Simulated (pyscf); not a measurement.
**Hydrogen exchange: `[PH2]` [doublet] + `[SiH4]` → `[PH2]` [doublet] + `[SiH4]`**

Gas phase, doublet surface, charge 0. Bonds broken: P1–H2, Si4–H5. Bonds formed: P1–H5, H2–Si4. Single points on ωB97X-D3(BJ)/def2-SVP structures (PySCF, gas phase). MP2 and CC: frozen core, UHF for open shells. ΔMP2 is the change of the MP2 total energy from the triple- to the quadruple-zeta basis.

Transition state (Å):

```xyz
8

P     -0.3843    -1.3944     1.9560
H     -1.1959    -0.0017     0.2546
H      0.1407    -2.1480     0.8554
Si    -0.6346     0.6104    -1.0319
H     -2.6184     0.6662    -0.6282
H     -0.8196     2.0849    -1.1277
H      0.8400     0.3582    -0.8992
H     -1.0925    -0.0987    -2.2592
```

One imaginary mode, 635i cm⁻¹; descent along it reached the two sides named. This is no closed four-centre ring: H2 has passed from phosphorus to silicon while H5 leaves silicon, still 4.0 Å from phosphorus, and H5 joins the PH left behind only after the saddle.

```
bond    change  reactant side (Å)  saddle  product side
------  ------  -----------------  ------  ------------
P1–H2   breaks              1.431   2.344           3.9
Si4–H5  breaks              1.493   2.025           3.5
P1–H5    forms                4.3     4.0           1.4
H2–Si4   forms                3.6   1.531           1.5
```

Electronic energies relative to the separated reactants (kcal/mol):

```tsv
level	barrier	reaction energy	reverse barrier
ωB97X-D3(BJ)/def2-TZVP	86.4	0.0	86.4
PBE/def2-TZVP	78.3	0.0	78.3
r²SCAN/def2-TZVP	78.7	0.0	78.7
B3LYP-D3(BJ)/def2-TZVP	81.7	0.0	81.7
PBE0-D3(BJ)/def2-TZVP	79.9	0.0	79.9
M06-2X/def2-TZVP	84.5	0.0	84.5
ωB97M-D3(BJ)/def2-TZVP	86.7	0.0	86.7
HF/def2-TZVP	76.2	0.0	76.2
MP2/def2-QZVPP	86.7	0.0	86.7
CCSD/def2-TZVPP	86.5	0.0	86.5
CCSD(T)/def2-TZVPP	85.8	0.0	85.8
CCSD(T)/def2-TZVPP + ΔMP2(QZVPP)	86.4	0.0	86.4
```

With CCSD(T)/def2-TZVPP + ΔMP2(QZVPP) energies and thermal terms (ideal gas, 1 atm, RRHO with modes under 100 cm⁻¹ raised to 100, one conformer, R ln 2 for rigid chiral ones), in kcal/mol:

```
T (K)   ΔH‡    ΔG‡   ΔH   ΔG
-----  ----  -----  ---  ---
298    83.0   88.8  0.0  0.0
600    84.3   94.1  0.0  0.0
900    85.6   98.8  0.0  0.0
1200   86.6  103.0  0.0  0.0
```

The same reactants have a lower exit, to H₃Si–PH₂ + H• (barrier +26.3 kcal/mol at ωB97M-D3(BJ), against +86.7 kcal/mol here). This is the saddle that the search found; another between the same sides may lie lower. The CCSD(T) − MP2 part came from the unnamed code, without density fitting, on the same reference. An unrestricted DFT solution here is markedly spin-contaminated. A UHF reference is spin-contaminated (<S²> up to 1.76, against 0.75 for a pure doublet), so the MP2 and coupled-cluster barriers carry that uncertainty too.
